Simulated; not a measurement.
Bulk modulus B0 (GPa) of 46 elemental solids other than molecular ones, computed with PBEsol (plane waves, PAW) and with r²SCAN (PAW). The set holds measured phases with no doubt noted on the run or the magnetic state but for the caveats below. 84 more of the class have both values but aren't in it, for one of these reasons: built or high-temperature cells, doubts on the run or the magnetic state, unlike cells, values of zero, layered or molecular crystals. Solids without a value at one level (not run, failed, or a magnetic order lost), or held back for tests, aren't counted.

Every twentieth of the way through the set, in order of the shift (worked out from unrounded values):

| solid | PBEsol | r²SCAN | shift (%) |
|---|---|---|---|
| bcc Fe | 224 | 170 | -24 |
| double-hcp La | 26.7 | 22.9 | -14.2 |
| hcp Tl | 36.0 | 31.5 | -12.5 |
| bcc Cs | 2.06 | 1.85 | -10.2 |
| bcc Ba | 9.16 | 8.39 | -8.4 |
| hcp Zn | 81.8 | 75.6 | -7.5 |
| hcp Co | 242 | 224 | -7.4 |
| fcc Pt | 287 | 271 | -5.5 |
| fcc Ni | 229 | 218 | -4.7 |
| fcc Rh | 295 | 282 | -4.6 |
| hcp Y | 42.3 | 40.6 | -4.2 |
| bcc Ta | 208 | 201 | -3.4 |
| hcp Zr | 98.3 | 95.2 | -3.1 |
| bcc Na | 7.88 | 7.66 | -2.8 |
| fcc Ir | 386 | 377 | -2.5 |
| hcp Ti | 119 | 117 | -1.8 |
| hcp Os | 431 | 427 | -1.0 |
| bcc W | 322 | 320 | -0.7 |
| hcp Be | 124 | 124 | +0.4 |
| diamond-structure Ge | 66.9 | 70.8 | +5.9 |
| fcc Al | 81.5 | 92.8 | +13.8 |

The shift from PBEsol to r²SCAN has a median of -4.1 %, and eight in ten lie between -12.1 % and +2.6 %; r²SCAN is the larger in 6 of 46. Each level is at its own cell, so the shift holds the change of volume too.

The program's runs of these crystals have no spin polarisation, but for bcc Fe, hcp Co, fcc Ni. A magnetic state wasn't tried for fcc Pd, hcp Sc, bcc V, fcc Pt, hcp Ti, hcp Y, fcc Rh with meta-GGA or hybrid levels, which favour moments.

Density-functional runs with spin start from parallel moments for bcc Fe, parallel moments for hcp Co, parallel moments for fcc Ni.

Spin–orbit coupling is left out, also for the solids with elements from indium on (bcc Ta, body-centred tetragonal In, fcc Pt, hcp Os, bcc Ba, white tin (β-Sn), grey tin (α-Sn), double-hcp La, bcc W, hcp Tl and 7 more); its size isn't shown.

Each level is taken at its own relaxed cell. Caveats: the gap of the solid is closed in this run (PBEsol: diamond-structure Ge). The program's density-functional and Hartree–Fock values are scalar-relativistic unless marked +SOC, with PAW data made under PBE.
